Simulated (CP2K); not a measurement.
**PBE/TZV2P-MOLOPT-PBE-GTH (core potential) run of C2H4OS (thioacetic acid)**

What is the energy change on altering one bond length of C2H4OS (thioacetic acid) at PBE/TZV2P-MOLOPT-PBE-GTH (core potential)? 

The results are computed with CP2K 2026.2.

## (1) The molecule

The species is C2H4OS (8 atoms), meant as a singlet with charge 0. As SMILES, `CC(=O)S`. The coordinates come from a PBE0-D4/def2-TZVP relaxation. This is one conformer, not always the lowest.

Bond lengths: C1–C2 1.502 Å, C2–O3 1.197 Å, C2–S4 1.790 Å, C1–H5 1.089 Å, C1–H6 1.091 Å, C1–H7 1.093 Å, S4–H8 1.343 Å. Angles: C1–C2–O3 124.3°, C1–C2–S4 112.8°, O3–C2–S4 122.9°, C2–C1–H5 109.1°, C2–C1–H6 111.9°, C2–C1–H7 108.4°, C2–S4–H8 94.2°, H5–C1–H6 110.6°, H5–C1–H7 108.7°, H6–C1–H7 108.0°.

## (2) A single-point energy at PBE/TZV2P-MOLOPT-PBE-GTH (core potential)

calc.inp

```
&GLOBAL
  PROJECT_NAME calc
  RUN_TYPE ENERGY
  PRINT_LEVEL MEDIUM
&END GLOBAL

&FORCE_EVAL
  METHOD QUICKSTEP
  &DFT
    BASIS_SET_FILE_NAME BASIS_MOLOPT_UZH
    POTENTIAL_FILE_NAME POTENTIAL_UZH
    CHARGE 0
    MULTIPLICITY 1
    # Quickstep
    &QS
      METHOD GPW
      EPS_DEFAULT 1.0E-10
    &END QS
    &MGRID
      CUTOFF 400
      REL_CUTOFF 50
      NGRIDS 4
    &END MGRID
    # isolated system
    &POISSON
      PERIODIC NONE
      POISSON_SOLVER MULTIPOLE
    &END POISSON
    &SCF
      SCF_GUESS ATOMIC
      EPS_SCF 1.0E-06
      MAX_SCF 150
      ADDED_MOS 10
      &DIAGONALIZATION
        ALGORITHM STANDARD
      &END DIAGONALIZATION
      &MIXING
        METHOD DIRECT_P_MIXING
        ALPHA 0.4
      &END MIXING
    &END SCF
    &XC
      &XC_FUNCTIONAL PBE
      &END XC_FUNCTIONAL
    &END XC
    &PRINT
      &MOMENTS
        PERIODIC F
        REFERENCE COM
        MAX_MOMENT 1
      &END MOMENTS
      &MO ON
        ENERGIES T
        OCCUPATION_NUMBERS T
        NDIGITS 6
        &EACH
          QS_SCF 0
        &END EACH
        ADD_LAST NUMERIC
      &END MO
      &HIRSHFELD OFF
      &END HIRSHFELD
    &END PRINT
  &END DFT
  # atoms, cell and kinds
  &SUBSYS
    # box in angstrom
    &CELL
      ABC [angstrom] 9 11.2 8.8
      PERIODIC NONE
    &END CELL
    &COORD
      UNIT bohr
      C      0.0177067     1.9940201    -0.0035149
      C      0.5265344    -0.7785483    -0.3356909
      O      2.1828604    -1.6268652    -1.6211582
      S     -1.6639416    -2.7225473     1.3559919
      H      1.7535525     3.0442732    -0.3496371
      H     -0.7259572     2.4200400     1.8707155
      H     -1.3945612     2.5683079    -1.3983784
      H     -0.6962129    -4.8987181     0.4816723
    &END COORD
    &TOPOLOGY
      &CENTER_COORDINATES
      &END CENTER_COORDINATES
    &END TOPOLOGY
    &KIND C
      BASIS_SET TZV2P-MOLOPT-PBE-GTH-q4
      POTENTIAL GTH-PBE-q4
    &END KIND
    &KIND O
      BASIS_SET TZV2P-MOLOPT-PBE-GTH-q6
      POTENTIAL GTH-PBE-q6
    &END KIND
    &KIND S
      BASIS_SET TZV2P-MOLOPT-PBE-GTH-q6
      POTENTIAL GTH-PBE-q6
    &END KIND
    &KIND H
      BASIS_SET TZV2P-MOLOPT-PBE-GTH-q1
      POTENTIAL GTH-PBE-q1
    &END KIND
  &END SUBSYS
&END FORCE_EVAL
```

Command:

```console
OMP_NUM_THREADS=1 cp2k.psmp -i calc.inp > calc.out 2>&1
```

Standard output:

```text
CP2K| version string:                                       CP2K version 2026.2
[...]
 GLOBAL| Method name                                                        CP2K
[...]
 GLOBAL| Run type                                                         ENERGY
[...]
 DFT| Spin restricted Kohn-Sham (RKS) calculation                            RKS
 DFT| Multiplicity                                                             1
[...]
 DFT| Charge                                                                   0
[...]
 FUNCTIONAL| PBE:
 QS| Method:                                                                 GPW
[...]
 QS| Density cutoff [a.u.]:                                                200.0
[...]
 QS| Relative density cutoff [a.u.]:                                        25.0
[...]
                             - Atoms:                                          8
[...]
                             - Spherical basis functions:                    172
[...]
 Number of electrons:                                                         24
[...]
     1 P_Mix/Diag. 0.40E+00    1.1     0.78263568       -39.6798765791 -3.97E+01
[...]
    15 DIIS/Diag.  0.11E-05    1.1     0.00000052       -39.9863358830 -8.60E-12
  *** SCF run converged in    15 steps ***
[...]
  Overlap energy of the core charge distribution:               0.00000172390233
  Self energy of the core charge distribution:                -98.00324857666509
  Core Hamiltonian energy:                                     27.58603703457065
  Hartree energy:                                              41.06828613881547
  Exchange-correlation energy:                                -10.63741220358831
  Total energy:                                               -39.98633588296495
[...]
                     Mulliken Population Analysis
 #  Atom  Element  Kind  Atomic population                           Net charge
       1     C        1          3.915544                              0.084456
       2     C        1          3.325181                              0.674819
       3     O        2          6.619654                             -0.619654
       4     S        3          6.159581                             -0.159581
       5     H        4          1.022002                             -0.022002
       6     H        4          1.027231                             -0.027231
       7     H        4          1.007404                             -0.007404
       8     H        4          0.923402                              0.076598
 # Total charge                             24.000000                  0.000000
[...]
  Dipole moment [Debye]
    X= -0.1144074E+01 Y=  0.1139936E+01 Z=  0.7520361E+00  Total=      1.7815491
 ENERGY| Total FORCE_EVAL ( QS ) energy [hartree]            -39.986335882964951
[...]
```

It took 18 s on 1 thread of Arm Neoverse V1, shared host; peak memory 0.73 GiB.

## (3) The distorted shape, same level

run.inp

```
&global
   project_name run
   run_type ENERGY
   print_level MEDIUM
&end global
&force_eval
   method QS
   &dft
      basis_set_file_name BASIS_MOLOPT_UZH
      potential_file_name POTENTIAL_UZH
      ! Quickstep
      &qs
         method GPW
         eps_default 1.0E-10
      &end qs
      ! real-space grids
      &mgrid
         cutoff 400
         rel_cutoff 50
         ngrids 4
      &end mgrid
      ! isolated system
      &poisson
         periodic NONE
         poisson_solver MULTIPOLE
      &end poisson
      ! SCF settings
      &scf
         scf_guess ATOMIC
         eps_scf 1.0E-06
         max_scf 150
         added_mos 3
         &diagonalization
            algorithm STANDARD
         &end diagonalization
         &mixing
            method BROYDEN_MIXING
            alpha 0.4
            nbuffer 8
         &end mixing
      &end scf
      &xc
         &xc_functional PBE
         &end xc_functional
      &end xc
      ! extra output
      &print
         &moments
            periodic F
            reference COM
            max_moment 1
         &end moments
         &mo ON
            energies T
            occupation_numbers T
            ndigits 6
            &each
               qs_scf 0
            &end each
            add_last NUMERIC
         &end mo
         &hirshfeld OFF
         &end hirshfeld
      &end print
   &end dft
   &subsys
      ! vacuum box
      &cell
         abc 9 11.6 8.9
         periodic NONE
      &end cell
      &coord
         C     -0.071407     1.495339     0.050873
         C      0.278630    -0.411990    -0.177640
         O      1.155120    -0.860900    -0.857880
         S     -0.880520    -1.440710     0.717560
         H      0.847163     2.051109    -0.132287
         H     -0.464937     1.720779     1.042673
         H     -0.818747     1.799239    -0.687257
         H     -0.368420    -2.592290     0.254890
      &end coord
      &topology
         &center_coordinates
         &end center_coordinates
      &end topology
      &kind C
         basis_set TZV2P-MOLOPT-PBE-GTH-q4
         potential GTH-PBE-q4
      &end kind
      &kind O
         basis_set TZV2P-MOLOPT-PBE-GTH-q6
         potential GTH-PBE-q6
      &end kind
      &kind S
         basis_set TZV2P-MOLOPT-PBE-GTH-q6
         potential GTH-PBE-q6
      &end kind
      &kind H
         basis_set TZV2P-MOLOPT-PBE-GTH-q1
         potential GTH-PBE-q1
      &end kind
   &end subsys
&end force_eval
```

Command:

```console
OMP_NUM_THREADS=1 cp2k.psmp -i run.inp > run.out 2>&1
```

Standard output:

```text
CP2K| version string:                                       CP2K version 2026.2
[...]
 GLOBAL| Method name                                                        CP2K
[...]
 GLOBAL| Run type                                                         ENERGY
[...]
 DFT| Spin restricted Kohn-Sham (RKS) calculation                            RKS
 DFT| Multiplicity                                                             1
[...]
 DFT| Charge                                                                   0
[...]
 FUNCTIONAL| PBE:
 QS| Method:                                                                 GPW
[...]
 QS| Density cutoff [a.u.]:                                                200.0
[...]
 QS| Relative density cutoff [a.u.]:                                        25.0
[...]
                             - Atoms:                                          8
[...]
                             - Spherical basis functions:                    172
[...]
 Number of electrons:                                                         24
[...]
     1 NoMix/Diag. 0.40E+00    1.2     0.77079865       -39.5266695924 -3.95E+01
[...]
    22 Broy./Diag. 0.40E+00    1.5     0.00000087       -39.9446691347  1.08E-06
  *** SCF run converged in    22 steps ***
[...]
  Overlap energy of the core charge distribution:               0.00000170664178
  Self energy of the core charge distribution:                -98.00324857666509
  Core Hamiltonian energy:                                     27.19493454682986
  Hartree energy:                                              41.37011932792650
  Exchange-correlation energy:                                -10.50647613942696
  Total energy:                                               -39.94466913469391
[...]
                     Mulliken Population Analysis
 #  Atom  Element  Kind  Atomic population                           Net charge
       1     C        1          3.980091                              0.019909
       2     C        1          3.459229                              0.540771
       3     O        2          6.545619                             -0.545619
       4     S        3          6.112292                             -0.112292
       5     H        4          0.989524                              0.010476
       6     H        4          0.993858                              0.006142
       7     H        4          0.992748                              0.007252
       8     H        4          0.926639                              0.073361
 # Total charge                             24.000000                 -0.000000
[...]
  Dipole moment [Debye]
    X= -0.1141601E+01 Y=  0.4682808E+00 Z=  0.7866548E+00  Total=      1.4633406
 ENERGY| Total FORCE_EVAL ( QS ) energy [hartree]            -39.944669134693910
[...]
```

Wall time 32 s (1 thread of Arm Neoverse V1, shared host); peak memory 1.4 GiB.

## (4) Outcome

Level: PBE/TZV2P-MOLOPT-PBE-GTH (core potential).

```
                                                         quantity         value
                                        first shape: total energy  -39.98634 Eh
                                       first shape: dipole moment        1.78 D
                                         first shape: HOMO energy      -6.15 eV
                                         first shape: LUMO energy      -1.70 eV
                                       first shape: HOMO–LUMO gap       4.45 eV
                                    distorted shape: total energy  -39.94467 Eh
                                   distorted shape: dipole moment        1.46 D
                                     distorted shape: HOMO energy      -6.20 eV
                                     distorted shape: LUMO energy      -1.85 eV
                                   distorted shape: HOMO–LUMO gap       4.35 eV
energy change with the C1–C2 bond stretched from 1.502 to 1.953 Å      1.134 eV
```

With the C1–C2 bond stretched from 1.502 to 1.953 Å the energy rises by 1.13 eV (109 kJ/mol). The first shape isn't relaxed at this level, so the change isn't measured from a minimum.
